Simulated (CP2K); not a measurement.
**C2HClFNO (SMILES FC1N=C(Cl)O1) at PM6**

Aim: the energy difference between two shapes of C2HClFNO at PM6, from 2 runs. 

The results are computed with CP2K 2026.2.

3 further runs of the same task are left out: 1 that didn't finish, 2 set aside as unsound or not needed.

### Step 1. Starting point

The species is C2HClFNO (7 atoms), meant as a singlet with charge 0. SMILES: `FC1N=C(Cl)O1`. The coordinates come from a GFN2-xTB relaxation.

Bond lengths: F1–C2 1.329 Å, C2–N3 1.458 Å, N3–C4 1.285 Å, C4–Cl5 1.650 Å, C2–O6 1.441 Å, C4–O6 1.360 Å, C2–H7 1.094 Å. Some angles: F1–C2–N3 116.1°, F1–C2–O6 112.1°, N3–C2–O6 90.3°, C2–N3–C4 84.8°, N3–C4–Cl5 133.7°, N3–C4–O6 102.0°, Cl5–C4–O6 124.3°, C2–O6–C4 82.9°, F1–C2–H7 109.4°, N3–C2–H7 115.3°.

### Step 2. A single-point energy at PM6

Contents of mol.inp:

```
&FORCE_EVAL
  METHOD Quickstep
  &DFT
    &QS
      METHOD PM6
      EPS_DEFAULT 1.0E-10
      &SE
        &COULOMB
          CUTOFF [angstrom] 50
          RC_RANGE [angstrom] 0
        &END
        &EXCHANGE
          CUTOFF [angstrom] 50
          RC_RANGE [angstrom] 0
        &END
      &END
    &END
    &POISSON
      PERIODIC NONE
      POISSON_SOLVER ANALYTIC
    &END
    &SCF
      SCF_GUESS ATOMIC
      EPS_SCF 1.0E-06
      MAX_SCF 80
      ADDED_MOS 2
      &DIAGONALIZATION
        ALGORITHM STANDARD
      &END
      &MIXING
        METHOD DIRECT_P_MIXING
        ALPHA 0.4
      &END
    &END
    &PRINT
      &MOMENTS
        PERIODIC F
        REFERENCE COM
        MAX_MOMENT 1
      &END
      &MO ON
        ENERGIES T
        OCCUPATION_NUMBERS T
        NDIGITS 6
        &EACH
          QS_SCF 0
        &END
        ADD_LAST NUMERIC
      &END
      &HIRSHFELD OFF
      &END
    &END
  &END
  &SUBSYS
    &CELL
      ABC 18.3 17.6 20.1
      PERIODIC NONE
    &END
    &COORD
      UNIT bohr
      F     -2.5329133     1.2911365     2.3423344
      C     -0.5127583     0.0350166     1.5357615
      N      1.3307829     1.4967198     0.1001555
      C      0.7380703     0.0235649    -1.7375843
      Cl     1.7644562    -0.2885801    -4.6661873
      O     -1.0538247    -1.4740620    -0.6645600
      H      0.2661868    -1.0837768     3.0900802
    &END
    &TOPOLOGY
      &CENTER_COORDINATES
      &END
    &END
  &END
&END

&GLOBAL
  PROJECT mol
  RUN_TYPE ENERGY
  PRINT_LEVEL MEDIUM
&END
```

On the command line:

```
$ OMP_NUM_THREADS=1 cp2k.psmp -i mol.inp > mol.out 2>&1
```

Output:

```text
CP2K| version string:                                       CP2K version 2026.2
[...]
 GLOBAL| Method name                                                        CP2K
[...]
 GLOBAL| Run type                                                         ENERGY
[...]
                             - Atoms:                                          7
[...]
                             - Spherical basis functions:                     30
[...]
 Number of electrons:                                                         34
[...]
     1 P_Mix/Diag. 0.40E+00    0.0     0.66938395       -47.2247642596 -4.72E+01
[...]
    19 DIIS/Diag.  0.22E-06    0.0     0.00000083       -53.3760159843 -1.53E-11
  *** SCF run converged in    19 steps ***
  Core-core repulsion energy [eV]:                           2858.08600750745063
  Core Hamiltonian energy [eV]:                             -2378.02344633430494
  Two-electron integral energy [eV]:                        -3864.99564170889153
  Electronic energy [eV]:                                   -4310.52126718875024
  Total energy [eV]:                                        -1452.43525968130007
  Atomic reference energy [eV]:                              1451.43521826980759
  Heat of formation [kcal/mol]:                               -23.06150463075767
[...]
 SE_DIPOLE| Moment [Debye]         -0.42670652       1.68075970       0.57594431
 SE_DIPOLE| Derivative [a.u.]       0.00000000       0.00000000       0.00000000
 ENERGY| Total FORCE_EVAL ( QS ) energy [hartree]            -53.376015984256938
[...]
```

Run time: 0.9 s. Hardware: 1 thread of Intel Xeon 6975P-C (Granite Rapids), shared host; peak memory 0.19 GiB.

### Step 3. The distorted shape, same level

Contents of qs.inp:

```
&GLOBAL
  PROJECT_NAME qs
  RUN_TYPE ENERGY
  PRINT_LEVEL MEDIUM
&END

&FORCE_EVAL
  METHOD QS
  &DFT
    &QS
      METHOD PM6
      EPS_DEFAULT 1.0E-10
      &SE
        &COULOMB
          CUTOFF [angstrom] 50
          RC_RANGE [angstrom] 0
        &END
        &EXCHANGE
          CUTOFF [angstrom] 50
          RC_RANGE [angstrom] 0
        &END
      &END
    &END
    &POISSON
      PERIODIC NONE
      POISSON_SOLVER ANALYTIC
    &END
    &SCF
      SCF_GUESS ATOMIC
      EPS_SCF 1.0E-06
      MAX_SCF 80
      ADDED_MOS 2
      &DIAGONALIZATION
        ALGORITHM STANDARD
      &END
      &MIXING
        METHOD DIRECT_P_MIXING
        ALPHA 0.4
      &END
    &END
    &PRINT
      &MOMENTS
        PERIODIC F
        REFERENCE COM
        MAX_MOMENT 1
      &END
      &MO ON
        ENERGIES T
        OCCUPATION_NUMBERS T
        NDIGITS 6
        &EACH
          QS_SCF 0
        &END
        ADD_LAST NUMERIC
      &END
      &HIRSHFELD OFF
      &END
    &END
  &END
  &SUBSYS
    &CELL
      ABC 18.4 17.4 20.1
      PERIODIC NONE
    &END
    &COORD
      UNIT bohr
      F     -2.4438467     1.3971199     2.3712661
      C     -0.6615761     0.0246345     1.9493489
      N      1.2330746     1.2310300     0.0603824
      C      0.6232997     0.1453615    -1.7659207
      Cl     2.0178703    -0.2569102    -4.6619506
      O     -1.2003030    -1.2687999    -0.9769034
      H      0.2589227    -1.2114089     3.0174599
    &END
    &TOPOLOGY
      &CENTER_COORDINATES
      &END
    &END
  &END
&END
```

On the command line:

```
$ OMP_NUM_THREADS=1 cp2k.psmp qs.inp > qs.out
```

Output:

```text
CP2K| version string:                                       CP2K version 2026.2
[...]
 GLOBAL| Method name                                                        CP2K
[...]
 GLOBAL| Run type                                                         ENERGY
[...]
                             - Atoms:                                          7
[...]
                             - Spherical basis functions:                     30
[...]
 Number of electrons:                                                         34
[...]
     1 P_Mix/Diag. 0.40E+00    0.0     0.73503274       -47.0633609197 -4.71E+01
[...]
    20 DIIS/Diag.  0.13E-06    0.0     0.00000034       -53.3017182233 -3.67E-12
  *** SCF run converged in    20 steps ***
  Core-core repulsion energy [eV]:                           2854.68625495886090
  Core Hamiltonian energy [eV]:                             -2382.50992787047153
  Two-electron integral energy [eV]:                        -3845.17968375094051
  Electronic energy [eV]:                                   -4305.09976974594156
  Total energy [eV]:                                        -1450.41351478708089
  Atomic reference energy [eV]:                              1451.43521826980759
  Heat of formation [kcal/mol]:                                23.56104390017705
[...]
 SE_DIPOLE| Moment [Debye]          0.33480608       0.93495506      -1.93397857
 SE_DIPOLE| Derivative [a.u.]       0.00000000       0.00000000       0.00000000
 ENERGY| Total FORCE_EVAL ( QS ) energy [hartree]            -53.301718223258206
[...]
```

It took 0.88 s on 1 thread of Intel Xeon 6975P-C (Granite Rapids), shared host; peak memory 0.19 GiB.

### Step 4. Summary of results

At PM6:

| quantity | value |
| --- | --- |
| first shape: total energy | -53.37602 Eh |
| first shape: dipole moment | 1.83 D |
| first shape: HOMO energy | -11.47 eV |
| first shape: LUMO energy | -0.74 eV |
| first shape: HOMO–LUMO gap | 10.74 eV |
| first shape: heat of formation | -23.1 kcal/mol |
| distorted shape: total energy | -53.30172 Eh |
| distorted shape: dipole moment | 2.17 D |
| distorted shape: HOMO energy | -10.82 eV |
| distorted shape: LUMO energy | -1.17 eV |
| distorted shape: HOMO–LUMO gap | 9.65 eV |
| distorted shape: heat of formation | 23.6 kcal/mol |
| energy change with the atoms displaced | 2.022 eV |

With the atoms displaced the energy rises by 2.02 eV (47 kcal/mol). The first shape isn't relaxed at this level, so the change isn't measured from a minimum.
